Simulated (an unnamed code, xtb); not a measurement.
## C4H8Cl+: which of two structures lies lower

We compare I, a singlet given by its coordinates, with II, `CC[C+](C)Cl`, a singlet. Both are isolated ions in the gas phase, relaxed with B3LYP-D3(BJ)/def2-SVP; the shapes shown needn't be the lowest conformers.

I (Å):

```xyz
13

C    -1.6912    0.3918    0.3535
C    -0.4777   -0.1769   -0.3494
C     0.3616    0.9954   -0.8671
C    -0.5386    1.8827   -1.6993
Cl   -2.1893    1.8773   -0.7387
H    -2.5925   -0.2326    0.3688
H    -1.4984    0.8637    1.3242
H     0.0845   -0.7882    0.3758
H    -0.7867   -0.8374   -1.1740
H     1.1897    0.6490   -1.5071
H     0.7997    1.5669   -0.0345
H    -0.2735    2.9453   -1.7536
H    -0.8299    1.4786   -2.6761
```

Close contacts (Å): C1–C2 1.51, C1–Cl5 1.91, C2–C3 1.53, C3–C4 1.51, C4–Cl5 1.91, C1–H6 1.10, C1–H7 1.10, C2–H8 1.10, C2–H9 1.10, C3–H10 1.10, C3–H11 1.10, C4–H12 1.10, C4–H13 1.10.

II (Å):

```csv
atom,x (Å),y (Å),z (Å)
C,-1.9338,0.2089,-0.5168
C,-0.9401,1.4258,-0.5676
C,-0.5568,1.7509,0.8062
C,0.6158,1.1671,1.4598
Cl,-1.5138,2.8012,1.6756
H,-2.1785,-0.0431,-1.5581
H,-2.8560,0.4803,0.0137
H,-1.4763,-0.6682,-0.0390
H,-0.0445,1.1289,-1.1352
H,-1.4422,2.2762,-1.0511
H,0.8714,0.1897,1.0226
H,0.5414,1.1363,2.5549
H,1.4615,1.8466,1.2041
```

Energies in hartree; the thermal terms are from B3LYP-D3(BJ)/def2-SVP harmonic frequencies (ideal gas, rigid rotor, one conformer each, 200 K, 1 atm) and include the zero-point energy:

```
                              I           II
E, CCSD(T)/def2-SVP  −615.857007  −615.854618
    E, MP2/def2-SVP  −615.770317  −615.767725
  E, MP2/def2-TZVPP  −616.277817  −616.269111
  zero-point energy     0.113310     0.109536
       H(200 K) − E     0.116718     0.113814
       G(200 K) − E     0.095986     0.090669
```

Problem. Correct the CCSD(T) difference for the basis set by the MP2 change, then work out ΔE, ΔE₀, ΔH and ΔG for I → II in kcal/mol (1 Eh = 627.51 kcal/mol) and the equilibrium ratio [II]/[I].

Solution. 1. Differences II − I: CCSD(T) +0.002389, MP2 in the small set +0.002592, MP2 in the large set +0.008706 Eh.
2. ΔE = +0.002389 + (+0.008706 − (+0.002592)) = +0.008503 Eh = +5.34 kcal/mol.
3. ΔE₀ = ΔE + ΔZPE = +0.008503 + (−0.003774) Eh = +2.97 kcal/mol.
4. ΔH = ΔE + (−0.002904) Eh = +3.51 kcal/mol.
5. ΔG = ΔE + (−0.005317) Eh = +2.00 kcal/mol, so ΔS = (ΔH − ΔG)/T = +31.7 J/(mol K).
6. kT = 0.6334 mEh, so K = [II]/[I] = exp(−ΔG/kT) = exp(−5.03) ≈ 0.0065.

Structure I is favoured at this temperature. An error of 1 kcal/mol in ΔG would change K by a factor of 12. The basis-set step is large, which makes the value less sure. B3LYP-D3(BJ)/def2-SVP found them nearly level. r2SCAN-D4/def2-SVP, HF/def2-SVP gave ΔE the other sign. Mirror images and further conformers aren't counted.

Other levels gave ΔE = +9.9 (GFN2-xTB); +20.2 (HF/STO-3G, GFN2-xTB geometries); −2.2 (r2SCAN-D4/def2-SVP, GFN2-xTB geometries); 0.0 (B3LYP-D3(BJ)/def2-SVP); −0.6 (HF/def2-SVP); +1.6 (MP2/def2-SVP); +1.5 (CCSD(T)/def2-SVP) kcal/mol. The correlated steps freeze 9 core orbitals. Programs: unnamed code, xtb 6.7.1.

Wall times with 13 atoms in the input: unnamed code (12 runs), 0.28 s to 4.8 min each. They ran on 2 threads of Arm Neoverse N1. Each time covers all that its run computed. The hosts were shared, so the times are rough. The unnamed code was a development build.
